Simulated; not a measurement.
# B2GP-PLYP-D3(BJ)-ATM/def2-SV(P) (sfX2C, accuracy low, damping of pbe0) run of C3H8O2 (SMILES COCOC)

What is the vertical ionisation energy of C3H8O2 at B2GP-PLYP-D3(BJ)-ATM/def2-SV(P) (sfX2C, accuracy low, damping of pbe0)? 

Program for the calculation: unnamed code.

**1. Starting point**

The species is C3H8O2 (13 atoms), meant as a singlet with charge 0. As SMILES, `COCOC`. The coordinates come from a PBE0-D4/def2-TZVP relaxation. This is one conformer, not always the lowest.

Bond lengths: C1–O2 1.409 Å, O2–C3 1.392 Å, C3–O4 1.392 Å, O4–C5 1.409 Å, C1–H6 1.090 Å, C1–H7 1.098 Å, C1–H8 1.095 Å, C3–H9 1.098 Å, C3–H10 1.098 Å, C5–H11 1.090 Å, C5–H12 1.098 Å, C5–H13 1.095 Å. Some angles: C1–O2–C3 113.2°, O2–C3–O4 113.9°, C3–O4–C5 113.2°, O2–C1–H6 107.2°, O2–C1–H7 110.9°, O2–C1–H8 111.8°, O2–C3–H9 110.9°, O2–C3–H10 105.4°, O4–C3–H9 105.4°, O4–C3–H10 110.9°.

**2. Energy and gradient at B2GP-PLYP-D3(BJ)-ATM/def2-SV(P) (sfX2C, accuracy low, damping of pbe0)**

job.yaml

```yaml
basis:
  gaussian:
    orbitals: def2-SV_P_.json
crystal:
  periodic: [false, false, false]
  atoms:
    - {symbol: C, position_ang: [-1.024400, -0.789300, 1.349800]}
    - {symbol: O, position_ang: [0.262200, -0.255300, 1.139700]}
    - {symbol: C, position_ang: [0.811400, -0.614800, -0.087400]}
    - {symbol: O, position_ang: [0.154100, -0.062300, -1.182600]}
    - {symbol: C, position_ang: [0.296400, 1.336700, -1.267600]}
    - {symbol: H, position_ang: [-1.339600, -0.485400, 2.347600]}
    - {symbol: H, position_ang: [-1.007500, -1.886200, 1.298200]}
    - {symbol: H, position_ang: [-1.743500, -0.416400, 0.613700]}
    - {symbol: H, position_ang: [0.761800, -1.701400, -0.234500]}
    - {symbol: H, position_ang: [1.856200, -0.280600, -0.049300]}
    - {symbol: H, position_ang: [-0.214200, 1.657300, -2.175200]}
    - {symbol: H, position_ang: [1.355300, 1.620400, -1.333200]}
    - {symbol: H, position_ang: [-0.147600, 1.842600, -0.404500]}
accuracy: low
output: {forces: true}
correlation:
  electrons: all
hamiltonian:
  xc: {name: B2GP-PLYP}
  dispersion: {method: d3bjatm, functional: pbe0}
  pseudopotentials: {relativity: scalar}
magnetization:
  spin_polarized: false
  initial_magnetization: 0
```

The basis set def2-SV(P) is read from a file made from the Basis Set Exchange's data (not shown).

On the command line:

```bash
dft run job.yaml --threads 1 --pin off --max-ram 2610MiB --events-out events.jsonl --progress --plain --runs-dir runs
```

Output:

```text
Warning: RAYON_NUM_THREADS=1 ignored (pool sized by the plan → 1); use --threads N
Functional definition: B2GP-PLYP
  name "B2GP-PLYP"
  parameter a = 0.65
  parameter c = 0.36
  exchange = (1 - a)*b88_x + a*exact_x
  correlation = (1 - c)*lyp_c + c*(mp2_os + mp2_ss)
952 factors; integrals over basis functions are off by at most 1.4e-3 eV
mean field evaluation 1: about -7310.6909 eV, gradient 3.5e1 eV
mean field evaluation 2: about -7311.6044 eV, gradient 3.5e1 eV
mean field evaluation 4: about -7314.2120 eV, gradient 3.9e0 eV
mean field evaluation 8: about -7314.2529 eV, gradient 5.4e-2 eV
mean field evaluation 16: about -7314.2529 eV, gradient 3.0e-5 eV
mean field -7314.25288797 eV, -268.7938358541 hartree, gradient 2.9e-6 eV, S^2 0.000000; 0 other end points of the search recorded, 0 dependent functions left out
reference -7314.25300716 eV, -268.7938402345 hartree; 21, 21 occupied and 65, 65 virtual orbitals, 952 factors
second order -23.48787742 eV of doubles, -0.00000000 eV of singles
the calculation of the forces begins
Total energy: -7322.88846079 eV, -269.1111873019 hartree
Relativity: scalar
Atom 0 at    -1.024400    -0.789300     1.349800 Å, force     0.245211     0.119961    -0.048490 eV/Å
Atom 1 at     0.262200    -0.255300     1.139700 Å, force    -0.032673    -0.023269    -0.050175 eV/Å
Atom 2 at     0.811400    -0.614800    -0.087400 Å, force    -0.171989     0.128462     0.016966 eV/Å
Atom 3 at     0.154100    -0.062300    -1.182600 Å, force     0.021211     0.032877     0.051292 eV/Å
Atom 4 at     0.296400     1.336700    -1.267600 Å, force    -0.044396    -0.273828     0.029012 eV/Å
Atom 5 at    -1.339600    -0.485400     2.347600 Å, force    -0.079697     0.080168     0.266072 eV/Å
Atom 6 at    -1.007500    -1.886200     1.298200 Å, force    -0.001802    -0.260799    -0.012594 eV/Å
Atom 7 at    -1.743500    -0.416400     0.613700 Å, force    -0.162266     0.083904    -0.183873 eV/Å
Atom 8 at     0.761800    -1.701400    -0.234500 Å, force     0.004232    -0.206175    -0.029797 eV/Å
Atom 9 at     1.856200    -0.280600    -0.049300 Å, force     0.202588     0.050732     0.008136 eV/Å
Atom 10 at    -0.214200     1.657300    -2.175200 Å, force    -0.134742     0.081499    -0.243938 eV/Å
Atom 11 at     1.355300     1.620400    -1.333200 Å, force     0.251361     0.073404    -0.014602 eV/Å
Atom 12 at    -0.147600     1.842600    -0.404500 Å, force    -0.097039     0.113065     0.211993 eV/Å
Dipole moment:    -0.044956     0.033995     0.004932 e Å
```

Run time: 11 s. Hardware: 1 thread of Arm Neoverse V1, shared host.

**3. The doublet cation, same level**

Changes to job.yaml since step 2:

```diff
@@ -19,6 +19,6 @@
     - {symbol: H, position_ang: [-0.147600, 1.842600, -0.404500]}
-accuracy: low
-output: {forces: true}
-correlation:
-  electrons: all
+total_charge: 1
+magnetization:
+  spin_polarized: true
+  initial_magnetization: 1
 hamiltonian:
@@ -27,4 +27,5 @@
   pseudopotentials: {relativity: scalar}
-magnetization:
-  spin_polarized: false
-  initial_magnetization: 0
+correlation:
+  electrons: all
+accuracy: low
+output: {forces: true}
```

The basis set def2-SV(P) is read from a file made from the Basis Set Exchange's data (not shown).

On the command line:

```bash
dft run job.yaml --threads 1 --pin off --max-ram 2610MiB --events-out events.jsonl --progress --plain --runs-dir runs
```

Output:

```text
Warning: RAYON_NUM_THREADS=1 ignored (pool sized by the plan → 1); use --threads N
[... 6 set-up lines as earlier in the session ...]
952 factors; integrals over basis functions are off by at most 1.4e-3 eV
mean field evaluation 1: about -7298.6834 eV, gradient 3.3e1 eV
mean field evaluation 2: about -7298.6864 eV, gradient 3.3e1 eV
mean field evaluation 4: about -7303.7425 eV, gradient 5.8e0 eV
mean field evaluation 8: about -7304.1552 eV, gradient 1.1e0 eV
mean field evaluation 16: about -7304.2562 eV, gradient 2.0e-1 eV
mean field evaluation 32: about -7304.2573 eV, gradient 1.1e-5 eV
mean field -7304.25730131 eV, -268.4265048198 hartree, gradient 4.3e-6 eV, S^2 0.758903; 2 other end points of the search recorded, 0 dependent functions left out
reference -7304.25740591 eV, -268.4265086637 hartree; 21, 20 occupied and 65, 66 virtual orbitals, 952 factors
second order -22.52953228 eV of doubles, -0.00000000 eV of singles
the calculation of the forces begins
Total energy: -7312.54785529 eV, -268.7311770589 hartree
Relativity: scalar
Atom 0 at    -1.024400    -0.789300     1.349800 Å, force    -0.035058     0.498299     1.699283 eV/Å
Atom 1 at     0.262200    -0.255300     1.139700 Å, force    -1.946496    -0.447371     0.587620 eV/Å
Atom 2 at     0.811400    -0.614800    -0.087400 Å, force     2.150377    -0.219668    -3.033897 eV/Å
Atom 3 at     0.154100    -0.062300    -1.182600 Å, force    -0.415411    -0.715188     1.463018 eV/Å
Atom 4 at     0.296400     1.336700    -1.267600 Å, force     0.297104     0.952948    -0.132466 eV/Å
Atom 5 at    -1.339600    -0.485400     2.347600 Å, force     0.002738     0.187259     0.186255 eV/Å
Atom 6 at    -1.007500    -1.886200     1.298200 Å, force     0.268634    -0.346439    -0.401787 eV/Å
Atom 7 at    -1.743500    -0.416400     0.613700 Å, force    -0.047312     0.184547    -0.745736 eV/Å
Atom 8 at     0.761800    -1.701400    -0.234500 Å, force    -0.140129    -0.204504     0.389224 eV/Å
Atom 9 at     1.856200    -0.280600    -0.049300 Å, force     0.045024     0.052871     0.185581 eV/Å
Atom 10 at    -0.214200     1.657300    -2.175200 Å, force    -0.140321    -0.044033    -0.210133 eV/Å
Atom 11 at     1.355300     1.620400    -1.333200 Å, force     0.145911    -0.035656    -0.049285 eV/Å
Atom 12 at    -0.147600     1.842600    -0.404500 Å, force    -0.185062     0.136936     0.062323 eV/Å
Dipole moment:    -0.200271    -0.304953     0.572451 e Å
```

Run time: 24 s. Hardware: 1 thread of Arm Neoverse V1, shared host.

**4. What came out**

At B2GP-PLYP-D3(BJ)-ATM/def2-SV(P) (sfX2C, accuracy low, damping of pbe0):

```
                                          quantity          value
                      singlet C3H8O2: total energy  -269.11119 Eh
          singlet C3H8O2: dipole moment (SCF part)         0.27 D
                 singlet C3H8O2: dispersion energy  -17.35 kJ/mol
          singlet C3H8O2: largest force on an atom     0.290 eV/Å
                      doublet cation: total energy  -268.73118 Eh
                 doublet cation: dispersion energy  -17.35 kJ/mol
                              doublet cation: ⟨S²⟩          0.759
          doublet cation: largest force on an atom     3.725 eV/Å
vertical ionisation energy (to the doublet cation)      10.341 eV
```

**Reading.** Removing an electron at fixed nuclei costs 10.34 eV (998 kJ/mol). The largest force (singlet C3H8O2) is 0.29 eV/Å: the shape isn't a stationary point for this species at this level. The accuracy setting (singlet C3H8O2) is loose, so the last digits carry no meaning. The accuracy setting (doublet cation) is loose, so the last digits carry no meaning.
